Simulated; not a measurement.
The input, for the program:

```yaml
crystal:
  periodic: [false, false, false]
  atoms:
    - {symbol: Ti, position_ang: [0.000000, 0.000000, 0.000000]}
    - {symbol: Si, position_ang: [0.000000, 0.000000, 2.187442]}
basis:
  gaussian: {orbitals: "6-31G*", point_charges: [{charge: -1.00, position_ang: [2.720, 0.988, 0.616]}]}
magnetization: {spin_polarized: false, initial_magnetization: 2}
correlation: {method: bccd, electrons: outside_noble_gas}
```

```sh
$ dft run in.yaml --threads 1 --pin off --events-out ev --progress --plain --max-ram 2393MiB
```

Q: Roughly how long does this take on 1 thread of Arm Neoverse V1, shared host, and how much host memory?

A: 70 s wall and 0.15 GiB.

```
533 factors; integrals over basis functions are off by at most 6.2e-4 eV
mean field evaluation 1: about -30929.2590 eV, gradient 4.3e1 eV
mean field evaluation 2: about -30929.3907 eV, gradient 4.3e1 eV
mean field evaluation 4: about -30931.3330 eV, gradient 5.1e1 eV
mean field evaluation 8: about -30942.7970 eV, gradient 4.5e0 eV
mean field evaluation 16: about -30943.2293 eV, gradient 8.8e-1 eV
mean field evaluation 32: about -30943.3531 eV, gradient 4.0e-3 eV
mean field evaluation 64: about -30939.8061 eV, gradient 1.2e1 eV
mean field evaluation 96: about -30942.5250 eV, gradient 6.6e-1 eV
mean field evaluation 128: about -30943.3445 eV, gradient 1.8e0 eV
mean field evaluation 160: about -30943.0226 eV, gradient 1.4e0 eV
...
cycle  60  -4.42882632 eV  change   -4.0e-7 eV  update   1.9e-5
cycle  61  -4.42882549 eV  change    8.3e-7 eV  update   1.7e-5
cycle  62  -4.42882033 eV  change    5.2e-6 eV  update   1.5e-5
cycle  63  -4.42881248 eV  change    7.8e-6 eV  update   1.3e-5
cycle  64  -4.42880483 eV  change    7.7e-6 eV  update   1.2e-5
cycle  65  -4.42879770 eV  change    7.1e-6 eV  update   1.1e-5
cycle  66  -4.42878904 eV  change    8.7e-6 eV  update   9.5e-6
cycle  67  -4.42877958 eV  change    9.5e-6 eV  update   8.2e-6
cycle  68  -4.42877237 eV  change    7.2e-6 eV  update   7.0e-6
cycle  69  -4.42876307 eV  change    9.3e-6 eV  update   5.9e-6
WARN: in the space of 9 natural orbitals, full CI finds another state of this spin 0.081 eV below this run's state, or below the method's energy where it doesn't find this run's state
WARN: the results are in doubt because among natural orbitals full CI differs from the method by -0.456 eV
Total energy: -30947.78183572 eV, -1137.3100053029 hartree
In doubt: among natural orbitals full CI differs from the method by -0.456 eV
```
